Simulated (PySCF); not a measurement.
All of these have the formula C4H8O. Method: TDDFT CAM-B3LYP/def2-SVPD, vertical, gas phase, core orbitals frozen in the response in PySCF 2.14.0, density-fitted response routines. Geometries: GFN2-xTB; one conformer of each isolated species. Triplets are in the Tamm–Dancoff approximation.

A. `COC1CC1`
B. `C=COCC`
C. `OCC1CC1`

Lowest singlet levels (six at most, fewer where fewer were computed) with oscillator strengths:

1. 6.63 eV (f 0.052); 7.08 eV (f 0.003); 7.21 eV (f 0.331); 7.48 eV (f 0.004); 8.22 eV (f 0.016); 8.25 eV (f 0.009); T1 4.51 eV
2. 7.11 eV (f 0.010); 8.13 eV (f 0.006); 8.20 eV (f 0.009); 8.34 eV (f 0.026); 8.42 eV (f 0.020); 8.53 eV (f 0.031); T1 6.80 eV
3. 7.17 eV (f 0.013); 7.71 eV (f 0.012); 7.87 eV (f 0.020); 8.08 eV (f 0.014); 8.21 eV (f 0.008); 8.49 eV (f 0.027); T1 7.03 eV

Problem. Match each spectrum to its molecule.

Solution. 1 = B, 2 = C, 3 = A.
- A: S1 at 7.17 eV, HOMO→LUMO (88%); Löwdin shares by element: HOMO oxygen 45%, carbon 38% or more (atoms not listed hold the other 17%); LUMO carbon 37% or more, hydrogen 17% or more (atoms not listed hold the other 46%); HOMO -8.67 and LUMO 1.51 eV.
- B: S1 at 6.63 eV, HOMO→LUMO (69%), HOMO→LUMO+1 (26%); Löwdin shares by element: HOMO carbon 59% or more, oxygen 26%, hydrogen 4% or more; LUMO carbon 48% or more, hydrogen 9% or more (atoms not listed hold the other 44%); HOMO -8.11 and LUMO 1.42 eV; point group Cs.
- C: S1 at 7.11 eV, HOMO→LUMO (79%); Löwdin shares by element: HOMO oxygen 54%, carbon 30% or more (atoms not listed hold the other 16%); LUMO hydrogen 29% or more, oxygen 23%, carbon 16% or more (atoms not listed hold the other 32%); HOMO -9.30 and LUMO 1.32 eV.
A and C have S1 within 0.06 eV of each other; their strongest listed levels stand at 8.49 eV (f 0.027) and 8.53 eV (f 0.031).

Cost: 3 timed runs behind this (TDDFT CAM-B3LYP/def2-SVPD; inputs of 13 atoms) needed 14 to 20 s of wall time each, on one thread (processor not recorded).
